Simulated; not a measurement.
Nudged elastic band run: C2H7FN2

Input:

```yaml
crystal:
  periodic: [false, false, false]
  atoms:
    - { symbol: "N", position_ang: [-1.334269, -0.549763, 0.333385] }
    - { symbol: C, position_ang: [0.062011, -0.568334, 0.754908] }
    - { symbol: C, position_ang: [0.809807, 0.475351, -0.055314] }
    - { symbol: "N", position_ang: [0.627131, 0.291673, -1.417604] }
    - { symbol: F, position_ang: [0.214331, 1.773222, 0.432718] }
    - { symbol: H, position_ang: [-1.789622, 0.330292, 0.537979] }
    - { symbol: H, position_ang: [-1.881941, -1.354532, 0.598464] }
    - { symbol: H, position_ang: [0.483681, -1.55401, 0.539838] }
    - { symbol: H, position_ang: [0.217803, -0.349549, 1.822329] }
    - { symbol: H, position_ang: [1.860944, 0.567757, 0.220644] }
    - { symbol: H, position_ang: [1.109095, 0.897106, -2.059777] }
    - { symbol: H, position_ang: [-0.30217, -0.014312, -1.67357] }
basis:
  gaussian: { orbitals: "6-31G" }
hamiltonian:
  xc: r2scanh
neb:
  order_check: false
  images: 5
  f_tol: 0.03
  max_iterations: 39
  final_atoms:
    - { symbol: "N", position_ang: [-1.33340775, -0.54949781, 0.33305742] }
    - { symbol: C, position_ang: [0.06224906, -0.5683322, 0.75577837] }
    - { symbol: C, position_ang: [0.80955835, 0.47528016, -0.05506862] }
    - { symbol: "N", position_ang: [0.62617941, 0.29202863, -1.41728346] }
    - { symbol: F, position_ang: [0.21540586, 1.77316972, 0.43336194] }
    - { symbol: H, position_ang: [-1.8808319, -1.35489183, 0.59678319] }
    - { symbol: H, position_ang: [-1.78941136, 0.33053722, 0.53592906] }
    - { symbol: H, position_ang: [0.48411347, -1.5540627, 0.54136321] }
    - { symbol: H, position_ang: [0.21729736, -0.34881988, 1.82317903] }
    - { symbol: H, position_ang: [1.86099934, 0.56660043, 0.2195487] }
    - { symbol: H, position_ang: [1.10748358, 0.89791878, -2.0596321] }
    - { symbol: H, position_ang: [-0.30283442, -0.01502953, -1.67301673] }
  initial_path:
    images:
      - { positions_ang: [[-1.334269, -0.549763, 0.333385], [0.062011, -0.568334, 0.754908], [0.809807, 0.475351, -0.055314], [0.627131, 0.291673, -1.417604], [0.214331, 1.773222, 0.432718], [-1.789622, 0.330292, 0.537979], [-1.881941, -1.354532, 0.598464], [0.483681, -1.55401, 0.539838], [0.217803, -0.349549, 1.822329], [1.860944, 0.567757, 0.220644], [1.109095, 0.897106, -2.059777], [-0.30217, -0.014312, -1.67357]] }
      - { positions_ang: [[-1.32103893, -0.58701912, 0.34226714], [0.06755274, -0.55325916, 0.74879296], [0.80520218, 0.52813467, -0.03466199], [0.61850037, 0.42358434, -1.41647216], [0.27572869, 1.78151093, 0.4656601], [-1.74984739, 0.30203184, 0.31548961], [-1.81922387, -1.41645129, 0.59682822], [0.52238961, -1.52304447, 0.52157523], [0.19526623, -0.34976155, 1.83535943], [1.8778007, 0.56437368, 0.21738688], [0.96120355, 0.51522641, -1.96232781], [-0.35673288, 0.25957472, -1.59589759]] }
      - { positions_ang: [[-1.30780886, -0.62427524, 0.35114928], [0.07309448, -0.53818432, 0.74267792], [0.80059736, 0.58091834, -0.01400999], [0.60986974, 0.55549567, -1.41534032], [0.33712638, 1.78979985, 0.4986022], [-1.71007278, 0.27377168, 0.09300021], [-1.75650675, -1.47837057, 0.59519243], [0.56109822, -1.49207893, 0.50331246], [0.17272947, -0.34997411, 1.84838985], [1.89465741, 0.56099035, 0.21412975], [0.8133121, 0.13334683, -1.86487861], [-0.41129577, 0.53346143, -1.51822519]] }
      - { positions_ang: [[-1.29457879, -0.66153135, 0.36003142], [0.07863622, -0.52310948, 0.73656289], [0.79599254, 0.63370202, 0.00664202], [0.60123912, 0.68740701, -1.41420848], [0.39852407, 1.79808878, 0.5315443], [-1.67029817, 0.24551152, -0.12948918], [-1.69378962, -1.54028986, 0.59355665], [0.59980683, -1.4611134, 0.48504968], [0.1501927, -0.35018666, 1.86142028], [1.91151411, 0.55760703, 0.21087263], [0.66542065, -0.24853276, -1.76742942], [-0.46585865, 0.80734815, -1.44055278]] }
      - { positions_ang: [[-1.30752178, -0.62418684, 0.35104008], [0.07317384, -0.53818372, 0.74296805], [0.80051447, 0.58089473, -0.0139282], [0.60955255, 0.55561422, -1.41523347], [0.33748466, 1.78978243, 0.49881685], [-1.74047608, -0.28795626, 0.11260161], [-1.72566354, -0.91668083, 0.57434745], [0.56124238, -1.4920965, 0.50382086], [0.17256092, -0.34973106, 1.84867319], [1.89467586, 0.56060483, 0.21376465], [0.81277496, 0.13361776, -1.86483031], [-0.41151724, 0.53322226, -1.51804076]] }
      - { positions_ang: [[-1.32046476, -0.58684232, 0.34204875], [0.06771145, -0.55325796, 0.74937321], [0.80503641, 0.52808744, -0.03449841], [0.61786598, 0.42382142, -1.41625846], [0.27644526, 1.78147607, 0.46608939], [-1.81065399, -0.82142404, 0.3546924], [-1.75753745, -0.2930718, 0.55513825], [0.52267792, -1.5230796, 0.52259204], [0.19492914, -0.34927547, 1.83592611], [1.8778376, 0.56360263, 0.21665667], [0.96012927, 0.51576827, -1.96223121], [-0.35717583, 0.25909637, -1.59552874]] }
      - { positions_ang: [[-1.33340775, -0.54949781, 0.33305742], [0.06224906, -0.5683322, 0.75577837], [0.80955835, 0.47528016, -0.05506862], [0.62617941, 0.29202863, -1.41728346], [0.21540586, 1.77316972, 0.43336194], [-1.8808319, -1.35489183, 0.59678319], [-1.78941136, 0.33053722, 0.53592906], [0.48411347, -1.5540627, 0.54136321], [0.21729736, -0.34881988, 1.82317903], [1.86099934, 0.56660043, 0.2195487], [1.10748358, 0.89791878, -2.0596321], [-0.30283442, -0.01502953, -1.67301673]] }
```

Run as:

```bash
$ dft run input.yaml --threads 1 --pin off --max-ram 2048MiB --backend cpu --events-out ev --progress --plain --runs-dir out
```

Output, in part (warnings, iteration lines, the closing report on the highest movable image, with atoms numbered from 0):

```
NEB end point (image 0): max|allowed force component| = 1.289e-2 eV/Å (the criterion of neb.relax_end_points is 1.000e-2)
NEB end point (image 6): max|allowed force component| = 7.964e-3 eV/Å (the criterion of neb.relax_end_points is 1.000e-2)
NEB iter   1: max|band force component| = 1.878e2 eV/Å  barrier→ = 43.7210 eV  barrier← = 43.7210 eV  Δτ_max = 0.2000 Å  (166 SCF iters)
NEB iter   2: max|band force component| = 5.947e1 eV/Å  barrier→ = 15.2478 eV  barrier← = 15.2478 eV  Δτ_max = 0.1970 Å  (137 SCF iters)
NEB iter   3: max|band force component| = 2.855e1 eV/Å  barrier→ = 8.1999 eV  barrier← = 8.1999 eV  Δτ_max = 0.1977 Å  (130 SCF iters)
NEB iter   4: max|band force component| = 9.114e0 eV/Å  barrier→ = 3.8809 eV  barrier← = 3.8809 eV  Δτ_max = 0.1931 Å  (128 SCF iters)
NEB iter   5: max|band force component| = 4.904e0 eV/Å  barrier→ = 1.8708 eV  barrier← = 1.8708 eV  Δτ_max = 0.1954 Å  (129 SCF iters)
NEB iter   6: max|band force component| = 2.643e0 eV/Å  barrier→ = 0.9739 eV  barrier← = 0.9739 eV  Δτ_max = 0.1966 Å  (128 SCF iters)
NEB iter   7: max|band force component| = 3.166e0 eV/Å  barrier→ = 1.1884 eV  barrier← = 1.1884 eV  Δτ_max = 0.1028 Å  (133 SCF iters)
NEB iter   8: max|band force component| = 1.375e0 eV/Å  barrier→ = 0.6666 eV  barrier← = 0.6666 eV  Δτ_max = 0.1957 Å  (128 SCF iters)
NEB iter   9: max|band force component| = 1.393e0 eV/Å  barrier→ = 0.4763 eV  barrier← = 0.4763 eV  Δτ_max = 0.1957 Å  (127 SCF iters)
NEB iter  10: max|band force component| = 9.502e-1 eV/Å  barrier→ = 0.3695 eV  barrier← = 0.3695 eV  Δτ_max = 0.1999 Å  (126 SCF iters)
NEB iter  11: max|band force component| = 5.777e-1 eV/Å  barrier→ = 0.3354 eV  barrier← = 0.3354 eV  Δτ_max = 0.1002 Å  (124 SCF iters)
NEB iter  12: max|band force component| = 2.622e-1 eV/Å  barrier→ = 0.3201 eV  barrier← = 0.3201 eV  CI = image 2  Δτ_max = 0.1965 Å  (113 SCF iters)
NEB iter  13: max|band force component| = 3.355e-1 eV/Å  barrier→ = 0.3440 eV  barrier← = 0.3440 eV  CI = image 2  Δτ_max = 0.0585 Å  (118 SCF iters)
NEB iter  14: max|band force component| = 1.250e-1 eV/Å  barrier→ = 0.3384 eV  barrier← = 0.3384 eV  CI = image 2  Δτ_max = 0.0312 Å  (117 SCF iters)
NEB iter  15: max|band force component| = 5.224e-2 eV/Å  barrier→ = 0.3373 eV  barrier← = 0.3373 eV  CI = image 2  Δτ_max = 0.0121 Å  (117 SCF iters)
NEB iter  16: max|band force component| = 2.674e-2 eV/Å  barrier→ = 0.3370 eV  barrier← = 0.3370 eV  CI = image 2  Δτ_max = 0.0000 Å  (233 SCF iters)
Total energy: -7877.91132532 eV, -289.5079013656 hartree
Atom 0 at    -1.395234    -0.677668     0.521760 Å, force    -0.026700    -0.013016     0.003016 eV/Å
Atom 1 at     0.059543    -0.704343     0.678975 Å, force    -0.000784     0.009007     0.004271 eV/Å
Atom 2 at     0.748739     0.464416    -0.013334 Å, force     0.014669    -0.004020    -0.000413 eV/Å
Atom 3 at     0.652848     0.391987    -1.406126 Å, force     0.010676    -0.003771     0.015082 eV/Å
Atom 4 at     0.093621     1.685859     0.525962 Å, force    -0.004614    -0.006995     0.001151 eV/Å
Atom 5 at    -1.729313    -0.039027    -0.187665 Å, force     0.008185     0.003848    -0.001447 eV/Å
Atom 6 at    -1.896169    -0.530353     1.385413 Å, force     0.003537    -0.001835     0.004700 eV/Å
Atom 7 at     0.485032    -1.629335     0.268274 Å, force     0.000873     0.002756    -0.000951 eV/Å
Atom 8 at     0.311410    -0.671430     1.742463 Å, force    -0.001433     0.001717     0.001392 eV/Å
Atom 9 at     1.788936     0.578101     0.298492 Å, force     0.000033     0.002751    -0.005503 eV/Å
Atom 10 at     1.129851     1.083504    -1.958361 Å, force     0.001890     0.005207    -0.012463 eV/Å
Atom 11 at    -0.172465    -0.006811    -1.821854 Å, force    -0.006332     0.004351    -0.008834 eV/Å
Dipole moment:     0.117979     0.002215    -0.188540 e Å
```

It converged. A vibrational analysis at the climbing image gives one clearly imaginary mode, 372i cm⁻¹: a first-order saddle point. Limits of this set-up: no polarisation functions.

Final band (atoms are numbered from 1 in the order of the input):

| image | path coordinate (Å) | energy (eV) | height of N1 over the plane of its neighbours (Å) |
| --- | --- | --- | --- |
| 0 | 0.00 | 0.00 | -0.28 |
| 1 | 0.82 | 0.15 | -0.33 |
| 2 | 1.63 | 0.34 | -0.31 |
| 3 | 2.23 | 0.25 | -0.29 |
| 4 | 2.84 | 0.14 | -0.26 |
| 5 | 3.44 | 0.08 | 0.10 |
| 6 | 4.04 | 0.00 | 0.28 |

The run took 6.1 min on 1 thread of Arm Neoverse V2, with other jobs on the host, peak memory 0.15 GiB.
